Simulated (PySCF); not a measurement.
Consider 2-methoxyethanol, `COCCO` (C3H8O2). Atom numbers as in the mapped SMILES `[CH3:1][O:2][CH2:3][CH2:4][OH:5]`.

Energies: ωB97X-D3(BJ)/ma-def2-TZVP (PySCF, density fitting, integration grid level 2) on PBE0-D3(BJ)/ma-def2-SVP structures. The prefix ma- adds one diffuse s and one diffuse p function on all atoms but H. Thermal corrections: PBE0-D3(BJ)/ma-def2-SVP frequencies, unscaled, ideal gas at 298.15 K and 1 bar, quasi-RRHO entropy.

Question: Rank these of its positions by gas-phase deprotonation enthalpy, most acidic first.
A. C3 (methylene carbon)
B. C1 (methyl carbon)
C. O5 (hydroxyl oxygen)

Answer: C (1585 kJ/mol), A (1682 kJ/mol), B (1709 kJ/mol).

Question: For C3 (methylene carbon), what are ΔE (electronic) and ΔG(298 K) of the loss of the proton?

Answer: ΔE = 1719 and ΔG = 1649 kJ/mol, beside ΔH = 1682 kJ/mol. The product is `CO[CH-]CO`.

Question: Of those listed, which site of deprotonation is favoured in ethanol (IEF-PCM), and by how much?

Answer: O5 (hydroxyl oxygen), by 140 kJ/mol over C3 (methylene carbon); the gas phase favours the same one.

Caveats: C4 is not listed: the run failed or kept an imaginary mode, or the ion rearranged or equalled another.

Cost: the PySCF run behind this (13 atoms in its input) took 27 min (wall time) on one thread of Intel Xeon Platinum 8488C, with a peak memory of 0.81 GiB. The host was shared with other jobs.
